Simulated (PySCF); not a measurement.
Several species in one continuum solvent.

All values: CAM-B3LYP/def2-SVPD (PySCF, non-relativistic), each on one gas-phase PBE0-D3(BJ)/def2-SVP geometry that isn't relaxed in the solvent. The solvent is an IEF-PCM continuum (van der Waals radii × 1.2). Only the electrostatic response of the medium enters.

Question: Order them by E(solvent) − E(gas) in chloroform (ε = 4.711), most negative first (kJ/mol).
A. `[O:1]=[CH:2][c:3]1[cH:4][cH:5][c:6]([F:7])[cH:8][cH:9]1` with O1–C2–C3–C4 -1°
B. `[SH:1][CH:2]1[CH2:3][CH2:4]1` with H–S1–C2–C3 -36°
C. `[O:1]=[C:2]([F:3])[C:4](=[O:5])[F:6]` with O1–C2–C4–O5 180°
D. 2-chlorothiophene, `ClC1=CC=CS1`

Answer: A (-18.8), C (-12.6), B (-10.9), D (-7.8).

```json
{"SMILES": "O=Cc1ccc(F)cc1", "charge": "0", "ΔE (kJ/mol)": "-18.8", "polarisation term (kJ/mol)": "-21.5", "HOMO shift (eV)": "+0.13", "dipole gas (D)": "2.37", "dipole solvent (D)": "3.02", "atoms": "14", "lowest singlet, gas (eV)": "3.94", "lowest singlet, solvent (eV)": "4.04"}
{"SMILES": "O=C(F)C(=O)F", "charge": "0", "ΔE (kJ/mol)": "-12.6", "polarisation term (kJ/mol)": "-13.5", "HOMO shift (eV)": "+0.12", "dipole gas (D)": "0.00", "dipole solvent (D)": "0.00", "atoms": "6", "lowest singlet, gas (eV)": "4.46", "lowest singlet, solvent (eV)": "4.54"}
{"SMILES": "SC1CC1", "charge": "0", "ΔE (kJ/mol)": "-10.9", "polarisation term (kJ/mol)": "-12.1", "HOMO shift (eV)": "-0.04", "dipole gas (D)": "1.66", "dipole solvent (D)": "2.06", "atoms": "10", "lowest singlet, gas (eV)": "5.22", "lowest singlet, solvent (eV)": "5.36"}
{"SMILES": "Clc1cccs1", "charge": "0", "ΔE (kJ/mol)": "-7.8", "polarisation term (kJ/mol)": "-8.6", "HOMO shift (eV)": "+0.04", "dipole gas (D)": "1.68", "dipole solvent (D)": "2.12", "atoms": "9", "lowest singlet, gas (eV)": "5.41", "lowest singlet, solvent (eV)": "5.35"}
```

The polarisation term is half the interaction of the solute with the induced surface charges. Singlets are vertical TDDFT energies (frozen core, non-equilibrium response), the lowest in each medium.

Time and hardware: 8 timed runs behind this (TDDFT CAM-B3LYP/def2-SVPD; inputs of 6 to 14 atoms) took 8.9 s to 5 min of wall time each (median 20 s), on one thread of Arm Neoverse V2 (where recorded). Some hosts were shared, so the times are rough.
